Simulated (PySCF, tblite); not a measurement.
**C2H6F3O+, a complex of two parts: infrared bands, interaction energy, NMR shifts and core binding energies**

Aim: the infrared bands, interaction energy, NMR shifts and core binding energies of `FC(F)F` with `C[OH2+]`.

Programs: tblite 0.8.0 and PySCF 2.14.0. All values are calculated, for the isolated system unless a continuum is named. Atoms count from 0, parts from 1.

### Step 1. The system as given

12 atoms, charge 1, multiplicity 1; geometry: rigid parts in contact. Parts: 1 = atoms 0–4, `FC(F)F`, charge 0; 2 = atoms 5–11, `C[OH2+]`, charge 1.

### Step 2. Docking the parts with GFN2-xTB

What the job is given:

```
{"job": {"kind": "dock", "xc": "GFN2-xTB", "basis": "xTB"}, "charge": 1, "multiplicity": 1, "parts": [{"atoms": "0-4", "charge": 0, "multiplicity": 1}, {"atoms": "5-11", "charge": 1, "multiplicity": 1}]}
F     -0.926181    -0.847088    -0.369546
C     -0.000849     0.045174    -0.036986
F      1.184490    -0.552695    -0.058032
F     -0.241106     0.456738     1.202335
H     -0.016354     0.897871    -0.737771
C     -1.027090    -2.366216     3.546973
O     -0.654555    -0.951999     3.587352
H     -0.842874    -2.784079     4.535352
H     -2.071045    -2.503158     3.268777
H     -0.376407    -2.858826     2.826124
H     -1.188668    -0.473409     4.258368
H     -0.762424    -0.541390     2.701805
```

With the program's defaults for keys left out, this is: GFN2-xTB search for minima from random contacts, gas phase.

Command:

```bash
OMP_NUM_THREADS=1 python cluster_run.py task.json out
```

One launch serves the whole session: the jobs run in the order shown.

What it wrote:

```text
step      E/eV     max force
  0    -683.39646    1.589
  1    -683.42672    0.329
  2    -683.43265    0.270
  3    -683.43664    0.194
  4    -683.43799    0.106
  5    -683.43853    0.084
  6    -683.43897    0.077
  7    -683.43990    0.151
  8    -683.44132    0.209
  9    -683.44298    0.180
 10    -683.44444    0.127
 11    -683.44605    0.126
 12    -683.44822    0.217
 13    -683.45104    0.260
 14    -683.45385    0.213
 15    -683.45573    0.102
 16    -683.45676    0.106
 17    -683.45782    0.154
 18    -683.45942    0.175
 19    -683.46088    0.138
 20    -683.46166    0.059
 21    -683.46201    0.050
 22    -683.46232    0.070
 23    -683.46286    0.089
 24    -683.46367    0.105
 25    -683.46465    0.088
 26    -683.46565    0.095
 27    -683.46670    0.093
 28    -683.46783    0.092
 29    -683.46894    0.087
 30    -683.46964    0.061
 31    -683.47014    0.059
 32    -683.47059    0.073
 33    -683.47109    0.062
 34    -683.47147    0.043
 35    -683.47169    0.033
 36    -683.47184    0.032
 37    -683.47200    0.038
 38    -683.47213    0.027
 39    -683.47220    0.019
 40    -683.47225    0.024
 41    -683.47232    0.026
 42    -683.47240    0.025
 43    -683.47248    0.023
 44    -683.47256    0.026
 45    -683.47267    0.031
 46    -683.47281    0.036
 47    -683.47298    0.035
 48    -683.47309    0.020
 49    -683.47314    0.014

distinct minima (kcal/mol above the lowest): 0.00 0.15 0.76
binding energy -8.949 kcal/mol
```

The steps of the relaxation:

```
step  energy from step 0 (eV)  largest force (eV/Å)
   0                   0.0000                1.5892
   2                  -0.0362                0.2701
   4                  -0.0415                0.1062
   6                  -0.0425                0.0773
   8                  -0.0449                0.2088
  10                  -0.0480                0.1275
  12                  -0.0518                0.2162
  14                  -0.0574                0.2133
  16                  -0.0603                0.1055
  18                  -0.0630                0.1743
  20                  -0.0652                0.0590
  22                  -0.0659                0.0696
  24                  -0.0672                0.1058
  26                  -0.0692                0.0948
  28                  -0.0714                0.0927
  30                  -0.0732                0.0609
  32                  -0.0741                0.0724
  34                  -0.0750                0.0429
  36                  -0.0754                0.0318
  38                  -0.0757                0.0278
  40                  -0.0758                0.0239
  42                  -0.0759                0.0244
  44                  -0.0761                0.0258
  46                  -0.0763                0.0355
  48                  -0.0766                0.0197
  49                  -0.0767                0.0146
```

Distances of close pairs at the start and the end, largest changes first:

| bond | before (Å) | after (Å) | change (Å) |
| --- | --- | --- | --- |
| C1–F3 | 1.328 | 1.370 | +0.043 |
| F0–C1 | 1.328 | 1.315 | -0.013 |
| C1–F2 | 1.328 | 1.316 | -0.012 |
| O6–H11 | 0.982 | 0.990 | +0.008 |
| C1–H4 | 1.104 | 1.100 | -0.004 |
| C5–O6 | 1.463 | 1.460 | -0.003 |
| O6–H10 | 0.982 | 0.980 | -0.002 |
| C5–H9 | 1.089 | 1.089 | -0.000 |

Contacts between the parts in the structure taken on (a selection, picked against the atoms' radii; other short pairs can be missing):

```csv
atoms,distance (Å),kind (by distance and angle),angle (°)
H11···F3,1.84,hydrogen bond,170
```

Minima and a leading contact of each: 0.00 kcal/mol, H11···F3 1.84 Å (hydrogen bond); 0.15 kcal/mol, H11···F0 1.82 Å (hydrogen bond); 0.77 kcal/mol, H11···F0 2.12 Å (hydrogen bond).

### Step 3. Harmonic vibrations: GFN2-xTB

What the job is given:

```
{"job": {"kind": "ir", "xc": "GFN2-xTB", "basis": "xTB"}, "charge": 1, "multiplicity": 1, "parts": [{"atoms": "0-4", "charge": 0, "multiplicity": 1}, {"atoms": "5-11", "charge": 1, "multiplicity": 1}]}
F     -0.877499    -0.890709    -0.642977
C     -0.052157    -0.014522    -0.112982
F      1.150352    -0.541011    -0.017762
F     -0.476287     0.170111     1.176889
H     -0.049893     0.945128    -0.650061
C     -1.016798    -2.311997     3.521255
O     -0.576294    -0.940554     3.761604
H     -1.009803    -2.838091     4.474272
H     -2.010895    -2.345108     3.078180
H     -0.294285    -2.778498     2.853820
H     -1.188374    -0.486192     4.377447
H     -0.521131    -0.447631     2.905067
```

With the program's defaults for keys left out, this is: GFN2-xTB harmonic vibrations, gas phase.

What it wrote:

```text
mode    cm-1     km/mol
  1     -15.8      2.24
  2      25.4      6.15
  3      34.5      7.35
  4      71.8     13.63
  5     109.4     26.88
  6     175.4     37.66
  7     350.1     85.05
  8     455.4      7.21
  9     462.7     15.14
 10     617.9     38.57
 11     910.5    111.51
 12     928.2    344.74
 13     944.7    140.54
 14     956.6    122.24
 15    1096.1    144.67
 16    1121.0      0.67
 17    1130.3    330.29
 18    1169.3      1.08
 19    1193.0     21.57
 20    1226.4     90.94
 21    1363.8    163.69
 22    1406.1     41.06
 23    1415.0     27.01
 24    1427.5     31.55
 25    2938.4      1.80
 26    3048.1      0.33
 27    3064.7      4.89
 28    3067.5      2.14
 29    3120.4    656.20
 30    3289.8    146.59
```

The strongest bands and the atoms that carry them:

```csv
cm⁻¹,km/mol,atoms
928,344.7,"H11 47 %, H10 12 %"
1096,144.7,"C1 50 %, F2 22 %, F0 20 %"
1130,330.3,"C1 37 %, H4 20 %, F0 15 %, F2 13 %"
1364,163.7,"H11 30 %, H10 26 %, H8 13 %"
3120,656.2,H11 93 %
3290,146.6,H10 94 %
```

Strongest bands of the parts alone (cm⁻¹, km/mol): part 1: 1055 (125), 1089 (294), 1089 (294); part 2: 897 (354), 1360 (164), 3251 (235).

On forming the cluster at 298.15 K and 1 atm (harmonic, kcal/mol): zero-point energy +0.57, all enthalpy terms beyond the electronic energy +0.57, −TΔS +9.43. 1 imaginary mode is left out of these sums, so they are rough.

### Step 4. Interaction energy: PBE0-D3(BJ)/def2-SVPD

Settings changed since step 3:

```diff
@@ -1,2 +1,2 @@
-{"job": {"kind": "ir", "xc": "GFN2-xTB", "basis": "xTB"}, "charge": 1, "multiplicity": 1, "parts": [{"atoms": "0-4", "charge": 0, "multiplicity": 1}, {"atoms": "5-11", "charge": 1, "multiplicity": 1}]}
+{"job": {"kind": "inter", "xc": "PBE0", "basis": "def2-SVPD", "disp": "d3bj", "pairs": false}, "charge": 1, "multiplicity": 1, "parts": [{"atoms": "0-4", "charge": 0, "multiplicity": 1}, {"atoms": "5-11", "charge": 1, "multiplicity": 1}]}
 F     -0.877499    -0.890709    -0.642977
```

With the program's defaults for keys left out, this is: PBE0-D3(BJ)/def2-SVPD interaction energy, counterpoise and uncorrected, gas phase.

What it wrote:

```text
part 1, own basis, geometry of the cluster
coarse grid: 4968 points
cycle   1  E = -337.5335803628  dE =  5.751e-01  |g| = 7.609e-01  |ddm| = 2.368e+00
cycle   2  E = -337.4383110187  dE =  9.527e-02  |g| = 1.105e+00  |ddm| = 1.281e+00
cycle   3  E = -337.6345148905  dE = -1.962e-01  |g| = 4.308e-02  |ddm| = 7.602e-01
cycle   4  E = -337.6347216612  dE = -2.068e-04  |g| = 2.446e-02  |ddm| = 4.275e-02
cycle   5  E = -337.6348114740  dE = -8.981e-05  |g| = 7.548e-03  |ddm| = 1.832e-02
cycle   6  E = -337.6348202281  dE = -8.754e-06  |g| = 1.018e-03  |ddm| = 4.986e-03
final grid: 51392 points
cycle   7  E = -337.6773091593  dE = -1.656e-05  |g| = 5.340e-03  |ddm| = 2.092e-02
cycle   8  E = -337.6773054780  dE =  3.681e-06  |g| = 7.296e-03  |ddm| = 9.197e-03
cycle   9  E = -337.6773143654  dE = -8.887e-06  |g| = 5.048e-04  |ddm| = 4.860e-03
cycle  10  E = -337.6773144110  dE = -4.566e-08  |g| = 1.444e-04  |ddm| = 4.983e-04
cycle  11  E = -337.6773144139  dE = -2.846e-09  |g| = 6.138e-05  |ddm| = 1.171e-04
cycle  12  E = -337.6773144145  dE = -5.784e-10  |g| = 8.386e-06  |ddm| = 3.958e-05
converged SCF energy = -337.6773144145

part 2, own basis, geometry of the cluster
coarse grid: 5272 points
cycle   1  E = -115.7708125162  dE =  3.869e-01  |g| = 2.689e-01  |ddm| = 2.615e+00
cycle   2  E = -115.7820812593  dE = -1.127e-02  |g| = 1.837e-01  |ddm| = 5.158e-01
cycle   3  E = -115.7871316160  dE = -5.050e-03  |g| = 7.035e-02  |ddm| = 1.860e-01
cycle   4  E = -115.7880338500  dE = -9.022e-04  |g| = 6.887e-03  |ddm| = 4.854e-02
cycle   5  E = -115.7880430587  dE = -9.209e-06  |g| = 1.413e-03  |ddm| = 7.221e-03
final grid: 49280 points
cycle   6  E = -115.8079371164  dE = -1.814e-05  |g| = 7.137e-03  |ddm| = 2.889e-02
cycle   7  E = -115.8079338527  dE =  3.264e-06  |g| = 8.393e-03  |ddm| = 1.323e-02
cycle   8  E = -115.8079483851  dE = -1.453e-05  |g| = 8.320e-04  |ddm| = 6.705e-03
cycle   9  E = -115.8079485202  dE = -1.351e-07  |g| = 6.655e-05  |ddm| = 6.790e-04
cycle  10  E = -115.8079485211  dE = -8.582e-10  |g| = 1.087e-05  |ddm| = 5.934e-05
converged SCF energy = -115.8079485211

part 1, own basis, relaxed alone
coarse grid: 4968 points
cycle   1  E = -337.5394088879  dE =  5.903e-01  |g| = 7.510e-01  |ddm| = 2.378e+00
cycle   2  E = -337.4538653663  dE =  8.554e-02  |g| = 1.070e+00  |ddm| = 1.247e+00
cycle   3  E = -337.6368597063  dE = -1.830e-01  |g| = 3.632e-02  |ddm| = 7.353e-01
cycle   4  E = -337.6370400079  dE = -1.803e-04  |g| = 1.415e-02  |ddm| = 3.456e-02
cycle   5  E = -337.6370762541  dE = -3.625e-05  |g| = 1.452e-03  |ddm| = 1.213e-02
cycle   6  E = -337.6370767077  dE = -4.536e-07  |g| = 1.539e-04  |ddm| = 1.877e-03
final grid: 51392 points
cycle   7  E = -337.6793016411  dE = -1.625e-05  |g| = 4.450e-03  |ddm| = 2.052e-02
cycle   8  E = -337.6792994237  dE =  2.217e-06  |g| = 5.913e-03  |ddm| = 7.495e-03
cycle   9  E = -337.6793051871  dE = -5.763e-06  |g| = 3.192e-04  |ddm| = 3.921e-03
cycle  10  E = -337.6793052058  dE = -1.869e-08  |g| = 9.085e-05  |ddm| = 3.372e-04
cycle  11  E = -337.6793052071  dE = -1.344e-09  |g| = 2.646e-05  |ddm| = 7.270e-05
cycle  12  E = -337.6793052072  dE = -8.663e-11  |g| = 1.198e-05  |ddm| = 2.232e-05
converged SCF energy = -337.6793052072

part 2, own basis, relaxed alone
coarse grid: 5272 points
cycle   1  E = -115.7710173986  dE =  3.862e-01  |g| = 2.684e-01  |ddm| = 2.612e+00
cycle   2  E = -115.7821211984  dE = -1.110e-02  |g| = 1.843e-01  |ddm| = 5.121e-01
cycle   3  E = -115.7872008027  dE = -5.080e-03  |g| = 7.008e-02  |ddm| = 1.853e-01
cycle   4  E = -115.7880975059  dE = -8.967e-04  |g| = 6.878e-03  |ddm| = 4.840e-02
cycle   5  E = -115.7881066797  dE = -9.174e-06  |g| = 1.448e-03  |ddm| = 7.216e-03
final grid: 49280 points
cycle   6  E = -115.8082588553  dE = -1.770e-05  |g| = 7.379e-03  |ddm| = 2.841e-02
cycle   7  E = -115.8082552336  dE =  3.622e-06  |g| = 8.713e-03  |ddm| = 1.369e-02
cycle   8  E = -115.8082708527  dE = -1.562e-05  |g| = 8.553e-04  |ddm| = 6.917e-03
cycle   9  E = -115.8082709958  dE = -1.431e-07  |g| = 6.479e-05  |ddm| = 6.952e-04
cycle  10  E = -115.8082709966  dE = -8.160e-10  |g| = 1.086e-05  |ddm| = 5.696e-05
converged SCF energy = -115.8082709966

cluster
final grid: 100672 points
cycle   1  E = -453.5040824070  dE = -1.144e-02  |g| = 7.048e-02  |ddm| = 8.610e-01
cycle   2  E = -453.5036993254  dE =  3.831e-04  |g| = 9.198e-02  |ddm| = 1.383e-01
cycle   3  E = -453.5050482160  dE = -1.349e-03  |g| = 1.010e-02  |ddm| = 6.147e-02
cycle   4  E = -453.5050638006  dE = -1.558e-05  |g| = 1.864e-03  |ddm| = 8.295e-03
cycle   5  E = -453.5050642861  dE = -4.855e-07  |g| = 1.108e-03  |ddm| = 2.307e-03
cycle   6  E = -453.5050644910  dE = -2.049e-07  |g| = 2.165e-04  |ddm| = 9.269e-04
cycle   7  E = -453.5050644988  dE = -7.799e-09  |g| = 3.338e-05  |ddm| = 1.952e-04
cycle   8  E = -453.5050644990  dE = -2.022e-10  |g| = 6.153e-06  |ddm| = 3.195e-05
converged SCF energy = -453.5050644990

part 1 in the basis of the cluster
final grid: 100672 points
cycle   1  E = -337.6781144838  dE = -8.015e-04  |g| = 2.095e-03  |ddm| = 6.515e-01
cycle   2  E = -337.6781157340  dE = -1.250e-06  |g| = 1.192e-03  |ddm| = 2.554e-02
cycle   3  E = -337.6781158831  dE = -1.491e-07  |g| = 7.332e-04  |ddm| = 1.837e-03
cycle   4  E = -337.6781159686  dE = -8.550e-08  |g| = 1.008e-04  |ddm| = 5.995e-04
cycle   5  E = -337.6781159701  dE = -1.462e-09  |g| = 3.317e-05  |ddm| = 9.515e-05
cycle   6  E = -337.6781159702  dE = -1.783e-10  |g| = 6.403e-06  |ddm| = 2.582e-05
converged SCF energy = -337.6781159702

part 2 in the basis of the cluster
final grid: 100672 points
cycle   1  E = -115.8084444012  dE = -4.952e-04  |g| = 1.085e-03  |ddm| = 4.745e-01
cycle   2  E = -115.8084447731  dE = -3.719e-07  |g| = 2.331e-04  |ddm| = 1.316e-02
cycle   3  E = -115.8084447749  dE = -1.752e-09  |g| = 2.286e-04  |ddm| = 6.365e-04
cycle   4  E = -115.8084447854  dE = -1.055e-08  |g| = 3.109e-05  |ddm| = 1.945e-04
cycle   5  E = -115.8084447856  dE = -1.660e-10  |g| = 6.415e-06  |ddm| = 2.936e-05
converged SCF energy = -115.8084447856

Interaction energy (kcal/mol)
  counterpoise      -12.309
  uncorrected       -13.124
  dispersion part    -0.698
  deformation         1.451
  binding           -10.858

Decomposition of the uncorrected value (kcal/mol)
  electrostatic      -8.165
  Pauli               3.532
  orbital            -7.793
  dispersion         -0.698

Charge of each part in the cluster: 0.028 0.972
```

It took 26 s on 1 thread of Intel Xeon Platinum 8375C at 2.90GHz, shared host; peak memory 0.57 GiB.

Contacts at this geometry (a selection, picked against the atoms' radii; other short pairs can be missing):

```csv
atoms,distance (Å),kind (by distance and angle),angle (°)
H11···F3,1.84,hydrogen bond,170
```

The decomposition goes in steps from the parts' own densities: electrostatics between them unchanged, then the rise on making their orbitals orthogonal (called Pauli here; it holds the exchange-correlation between the parts too, so it can be small or negative at long range), then orbital relaxation, then the dispersion term. Charges of the parts share the cluster's density out in proportion to the parts' own densities.

The SCF energies in the log hold no dispersion term; the tabulated energies do.

The parts:

| part | SMILES | deformation (kcal/mol) | HOMO alone (eV) | charge in the cluster (e) |
| --- | --- | --- | --- | --- |
| 1 | FC(F)F | 1.25 | -11.49 | 0.028 |
| 2 | C[OH2+] | 0.20 | -17.30 | 0.972 |

(Continued in part 2 of 3.)
